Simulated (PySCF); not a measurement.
PySCF input:

```python
from pyscf import gto, scf, dft

mol = gto.M(
    atom='''
    Si   -0.00000000   -0.00000000   -0.55379891
    O     0.00000000    0.00000000    0.96914808
    ''',
    basis='def2-tzvpd',
    charge=1,
    spin=1,
    symmetry='C2v',
    verbose=4,
)

mf = scf.UHF(mol).density_fit(auxbasis='def2-universal-jkfit')
mf.conv_tol = 1e-9
mf.max_cycle = 100
mf.max_memory = 1500
mf.kernel()
if not mf.converged:
    mf = mf.newton()
    mf.kernel(mf.make_rdm1())
mf.analyze()
```

Task: Which total energy does the run end on?

Result: -363.45968 Eh (HF/def2-TZVPD).
